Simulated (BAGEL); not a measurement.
# doublet BH2F−: levels of theory compared

Aim: a comparison of 4 runs (UHF/3-21G, ROHF/6-31G*, ROHF/def2-TZVPPD, UHF/def2-TZVPPD) of doublet BH2F−. 

Program for the calculation: BAGEL 1.2.2.

## (1) Starting point

BH2F− has 4 atoms, charge -1, and is taken as a doublet. As SMILES of the parent species, `[H]B([H])F`. The shape is that of a GFN2-xTB optimisation. That shape belongs to the parent species and isn't relaxed for this state.

Bond lengths: B1–F4 1.306 Å, B1–H2 1.171 Å, B1–H3 1.171 Å. Angles: H2–B1–F4 117.3°, H3–B1–F4 117.3°, H2–B1–H3 125.4°.

## (2) The energy at UHF/3-21G (density fitting with qzvpp-jkfit) (run 1)

job.json reads:

```json
{ "bagel" : [

{
  "title" : "molecule",
  "basis" : "3-21g",
  "df_basis" : "qzvpp-jkfit",
  "angstrom" : "true",
  "geometry" : [
    { "atom" : "B", "xyz" : [    0.029990,    0.049200,    0.000600 ] },
    { "atom" : "H", "xyz" : [    1.198420,   -0.033970,    0.015630 ] },
    { "atom" : "H", "xyz" : [   -0.578270,    1.050180,   -0.019450 ] },
    { "atom" : "F", "xyz" : [   -0.650140,   -1.065400,    0.003230 ] }
  ]
},
{
  "title" : "uhf",
  "charge" : -1,
  "nopen" : 1
},
{
  "title" : "print",
  "file" : "orbitals.molden",
  "orbitals" : "true"
}

]}
```

The run is started by

```sh
$ BAGEL_NUM_THREADS=1 BAGEL job.json > job.out
```

Log:

```text
* using 1 threads per process

  ===============================================================
  ===============================================================

  *** Geometry ***

  { "atom" : "B", "xyz" : [      0.056673,      0.092975,      0.001134 ] },
  { "atom" : "H", "xyz" : [      2.264686,     -0.064194,      0.029536 ] },
  { "atom" : "H", "xyz" : [     -1.092772,      1.984553,     -0.036755 ] },
  { "atom" : "F", "xyz" : [     -1.228587,     -2.013314,      0.006104 ] },

  Number of auxiliary basis functions:      188

  Since a DF basis is specified, we compute 2- and 3-index integrals:
    o Being stored without compression. Storage requirement is 0.001 GB

  Number of basis functions:       22
  Number of electrons      :       16

    * METHOD: MOLECULE                             0.03

  *** Open-shell HF ***

  === Nuclear Repulsion ===
    27.5083481709

      * DIIS with orbital gradients will be used.

  === UHF iteration (3-21g) ===
      0       -124.47859245          0.08443854           0.00
      1       -124.53615353          0.04267405           0.00
      2       -124.54711042          0.02231024           0.00
      3       -124.55104897          0.00104961           0.00
      4       -124.55115157          0.00009832           0.00
      5       -124.55116693          0.00004151           0.00
      6       -124.55117383          0.00001825           0.00
      7       -124.55117536          0.00000816           0.00
      8       -124.55117551          0.00000086           0.00
      9       -124.55117551          0.00000024           0.00
     10       -124.55117551          0.00000011           0.00
     11       -124.55117551          0.00000004           0.00
     12       -124.55117551          0.00000001           0.00
    * SCF iteration converged.

    * S^2 (UHF) is 0.7598

    * Permanent dipole moment:
           (    0.481194,     0.788546,    -0.000455) a.u.

    * METHOD: UHF                                  0.07

    * METHOD: PRINT                                0.00

  ===============================================================
```

It took 0.22 s on 1 thread of Arm Neoverse V1, shared host.

## (3) A single-point energy at ROHF/6-31G(d) (density fitting with qzvpp-jkfit, spherical functions) (run 2)

hf.json reads:

```json
{ "bagel": [

{
  "title": "molecule",
  "basis": "6-31gs.json",
  "df_basis": "qzvpp-jkfit",
  "angstrom": "true",
  "geometry": [
    { "atom": "B", "xyz": [    0.029990,    0.049200,    0.000600 ] },
    { "atom": "H", "xyz": [    1.198420,   -0.033970,    0.015630 ] },
    { "atom": "H", "xyz": [   -0.578270,    1.050180,   -0.019450 ] },
    { "atom": "F", "xyz": [   -0.650140,   -1.065400,    0.003230 ] }
  ]
},
{ "title": "rohf", "charge": -1, "nopen": 1 },
{ "title": "print", "file": "orbitals.molden", "orbitals": "true" }

]}
```

The basis set 6-31G* is read from a file made from the Basis Set Exchange's data (not shown).

The run is started by

```sh
$ BAGEL_NUM_THREADS=1 BAGEL hf.json > hf.out
```

Log:

```text
* using 1 threads per process

  ===============================================================
  ===============================================================

  *** Geometry ***

  { "atom" : "B", "xyz" : [      0.056673,      0.092975,      0.001134 ] },
  { "atom" : "H", "xyz" : [      2.264686,     -0.064194,      0.029536 ] },
  { "atom" : "H", "xyz" : [     -1.092772,      1.984553,     -0.036755 ] },
  { "atom" : "F", "xyz" : [     -1.228587,     -2.013314,      0.006104 ] },

  Number of auxiliary basis functions:      188

  Since a DF basis is specified, we compute 2- and 3-index integrals:
    o Being stored without compression. Storage requirement is 0.002 GB

  Number of basis functions:       32
  Number of electrons      :       16

    * METHOD: MOLECULE                             0.03

  *** Open-shell HF ***

  === Nuclear Repulsion ===
    27.5083481709

      * DIIS with orbital gradients will be used.

  === ROHF iteration (6-31gs.json) ===
      0       -125.10424686          0.06896429           0.00
      1       -125.18966700          0.03829105           0.00
      2       -125.20826785          0.02156233           0.00
      3       -125.21691073          0.00113247           0.00
      4       -125.21693936          0.00027257           0.00
      5       -125.21694693          0.00005783           0.00
      6       -125.21694809          0.00000837           0.00
      7       -125.21694831          0.00000235           0.00
      8       -125.21694831          0.00000071           0.00
      9       -125.21694831          0.00000030           0.00
     10       -125.21694831          0.00000014           0.00
     11       -125.21694831          0.00000005           0.00
     12       -125.21694831          0.00000002           0.00
     13       -125.21694831          0.00000000           0.00
    * SCF iteration converged.

    * S^2 (ROHF) is 0.7500

    * Permanent dipole moment:
           (    0.524476,     0.859479,    -0.000528) a.u.

    * METHOD: ROHF                                 0.09

    * METHOD: PRINT                                0.00

  ===============================================================
```

Run time: 0.24 s. Hardware: 1 thread of Arm Neoverse V1, shared host.

## (4) A single-point energy at ROHF/def2-TZVPPD (density fitting with qzvpp-jkfit) (run 3)

hf.json: that of step 3 with these lines changed.

```diff
@@ -4,3 +4,3 @@
   "title": "molecule",
-  "basis": "6-31gs.json",
+  "basis": "def2-tzvppd.json",
   "df_basis": "qzvpp-jkfit",
@@ -14,4 +14,12 @@
 },
-{ "title": "rohf", "charge": -1, "nopen": 1 },
-{ "title": "print", "file": "orbitals.molden", "orbitals": "true" }
+{
+  "title": "rohf",
+  "charge": -1,
+  "nopen": 1
+},
+{
+  "title": "print",
+  "file": "orbitals.molden",
+  "orbitals": "true"
+}
```

The basis set def2-TZVPPD is read from a file made from the Basis Set Exchange's data (not shown).

The run is started by

```sh
$ BAGEL_NUM_THREADS=1 BAGEL hf.json > hf.out
```

Log:

```text
* using 1 threads per process

  ===============================================================
  ===============================================================

  *** Geometry ***

  { "atom" : "B", "xyz" : [      0.056673,      0.092975,      0.001134 ] },
  { "atom" : "H", "xyz" : [      2.264686,     -0.064194,      0.029536 ] },
  { "atom" : "H", "xyz" : [     -1.092772,      1.984553,     -0.036755 ] },
  { "atom" : "F", "xyz" : [     -1.228587,     -2.013314,      0.006104 ] },

  Number of auxiliary basis functions:      188

  Since a DF basis is specified, we compute 2- and 3-index integrals:
    o Being stored without compression. Storage requirement is 0.019 GB

  Number of basis functions:      111
  Number of electrons      :       16

    * METHOD: MOLECULE                             0.06

  *** Open-shell HF ***

  === Nuclear Repulsion ===
    27.5083481709

      * DIIS with orbital gradients will be used.

  === ROHF iteration (def2-tzvppd.json) ===
      0       -125.15625902          0.04324195           0.03
      1       -125.25829944          0.02789559           0.03
      2       -125.29253461          0.01662126           0.03
      3       -125.31444111          0.00129505           0.03
      4       -125.31523368          0.00076323           0.03
      5       -125.31544295          0.00050702           0.03
      6       -125.31570654          0.00009232           0.03
      7       -125.31571456          0.00002223           0.03
      8       -125.31571507          0.00000827           0.03
      9       -125.31571514          0.00000812           0.03
     10       -125.31571509          0.00000789           0.03
     11       -125.31571483          0.00000635           0.03
     12       -125.31571476          0.00000593           0.03
     13       -125.31571437          0.00000406           0.03
     14       -125.31571410          0.00000283           0.03
     15       -125.31571389          0.00000167           0.03
     16       -125.31571386          0.00000090           0.03
     17       -125.31571385          0.00000054           0.03
     18       -125.31571384          0.00000016           0.03
     19       -125.31571384          0.00000007           0.03
     20       -125.31571384          0.00000004           0.03
     21       -125.31571384          0.00000003           0.03
     22       -125.31571384          0.00000002           0.03
     23       -125.31571384          0.00000002           0.03
     24       -125.31571384          0.00000002           0.03
     25       -125.31571384          0.00000001           0.03
     26       -125.31571384          0.00000001           0.03
    * SCF iteration converged.

    * S^2 (ROHF) is 0.7500

    * Permanent dipole moment:
           (    0.753183,     1.233518,    -0.026001) a.u.

    * METHOD: ROHF                                 0.95

    * METHOD: PRINT                                0.03

  ===============================================================
```

Run time: 1.2 s. Hardware: 1 thread of Arm Neoverse V1, shared host.

## (5) A single-point energy at UHF/def2-TZVPPD (density fitting with qzvpp-jkfit) (run 4)

hf.json reads:

```json
{ "bagel": [

{
  "title": "molecule",
  "basis": "def2-tzvppd.json",
  "df_basis": "qzvpp-jkfit",
  "angstrom": true,
  "geometry": [
    { "atom": "B", "xyz": [       0.029990,       0.049200,       0.000600 ] },
    { "atom": "H", "xyz": [       1.198420,      -0.033970,       0.015630 ] },
    { "atom": "H", "xyz": [      -0.578270,       1.050180,      -0.019450 ] },
    { "atom": "F", "xyz": [      -0.650140,      -1.065400,       0.003230 ] }
  ]
},

{ "title": "uhf", "charge": -1, "nopen": 1 },

{ "title": "print", "file": "orbitals.molden", "orbitals": true }

]}
```

The basis set def2-TZVPPD is read from a file made from the Basis Set Exchange's data (not shown).

The run is started by

```sh
$ BAGEL_NUM_THREADS=1 BAGEL hf.json > hf.out
```

Log:

```text
* using 1 threads per process

  ===============================================================
  ===============================================================

  *** Geometry ***

  { "atom" : "B", "xyz" : [      0.056673,      0.092975,      0.001134 ] },
  { "atom" : "H", "xyz" : [      2.264686,     -0.064194,      0.029536 ] },
  { "atom" : "H", "xyz" : [     -1.092772,      1.984553,     -0.036755 ] },
  { "atom" : "F", "xyz" : [     -1.228587,     -2.013314,      0.006104 ] },

  Number of auxiliary basis functions:      188

  Since a DF basis is specified, we compute 2- and 3-index integrals:
    o Being stored without compression. Storage requirement is 0.019 GB

  Number of basis functions:      111
  Number of electrons      :       16

    * METHOD: MOLECULE                             0.07

  *** Open-shell HF ***

  === Nuclear Repulsion ===
    27.5083481709

      * DIIS with orbital gradients will be used.

  === UHF iteration (def2-tzvppd.json) ===
      0       -125.15625902          0.04324195           0.02
      1       -125.26048178          0.02790404           0.03
      2       -125.29513991          0.01661183           0.03
      3       -125.31686379          0.00122969           0.03
      4       -125.31754454          0.00067816           0.03
      5       -125.31770856          0.00043624           0.03
      6       -125.31791065          0.00009681           0.03
      7       -125.31792234          0.00002189           0.03
      8       -125.31792414          0.00000587           0.03
      9       -125.31792446          0.00000480           0.04
     10       -125.31792458          0.00000475           0.03
     11       -125.31792459          0.00000477           0.03
     12       -125.31792438          0.00000448           0.03
     13       -125.31792358          0.00000320           0.03
     14       -125.31792330          0.00000126           0.03
     15       -125.31792327          0.00000024           0.03
     16       -125.31792327          0.00000011           0.03
     17       -125.31792327          0.00000008           0.03
     18       -125.31792327          0.00000003           0.03
     19       -125.31792327          0.00000001           0.03
     20       -125.31792327          0.00000001           0.03
    * SCF iteration converged.

    * S^2 (UHF) is 0.7579

    * Permanent dipole moment:
           (    0.741216,     1.213043,    -0.052537) a.u.

    * METHOD: UHF                                  0.68

    * METHOD: PRINT                                0.03

  ===============================================================
```

Wall time 0.9 s (1 thread of Arm Neoverse V1, shared host).

## (6) All runs side by side

| run | level | energy (Eh) | ⟨S²⟩ | wall time |
| --- | --- | --- | --- | --- |
| 1 | UHF/3-21G (density fitting with qzvpp-jkfit) | -124.551176 | 0.760 | 0.22 s |
| 2 | ROHF/6-31G* (density fitting with qzvpp-jkfit, spherical functions) | -125.216948 | 0.750 | 0.24 s |
| 3 | ROHF/def2-TZVPPD (density fitting with qzvpp-jkfit) | -125.315714 | 0.750 | 1.2 s |
| 4 | UHF/def2-TZVPPD (density fitting with qzvpp-jkfit) | -125.317923 | 0.758 | 0.9 s |

## (7) Summary of results

```
           quantity          value
run 4: total energy  -125.31792 Eh
        run 4: ⟨S²⟩          0.758
```

**Reading.** Over the runs the total energy spans 20.864 eV. All runs together took 2.5 s, the longest 1.2 s.
